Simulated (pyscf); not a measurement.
`[SH][Ga]` [singlet] + `[H][H]` → `[SH][GaH2]`, an insertion (singlet surface; H–H broken, Ga–H, Ga–H formed). Optimised with ωB97X-D3(BJ)/def2-SVP in PySCF. Energies in kJ/mol from the separated reactants.

Small-basis levels: PySCF, no dispersion term, spherical d functions. 

### Question
In single points HF/6-31G*+LANL2DZ puts the saddle at 321.1 kJ/mol and the reaction energy at -46.1 kJ/mol. Should these be trusted to within a few kcal/mol? Compare with ωB97M-D3(BJ)/def2-TZVP.

### Answer
ωB97M-D3(BJ)/def2-TZVP gives ΔE‡ = 245.3 kJ/mol and ΔE = -41.8 kJ/mol. HF/6-31G*+LANL2DZ lies 75.8 kJ/mol over it in the barrier and 4.3 kJ/mol under it in the reaction energy, so on this step it does not hold to within 12.6 kJ/mol. ωB97M-D3(BJ)/def2-TZVP has limits of its own. This is the saddle that the search found; another between the same sides may lie lower. In the def2 sets elements up to Kr have no core potential.
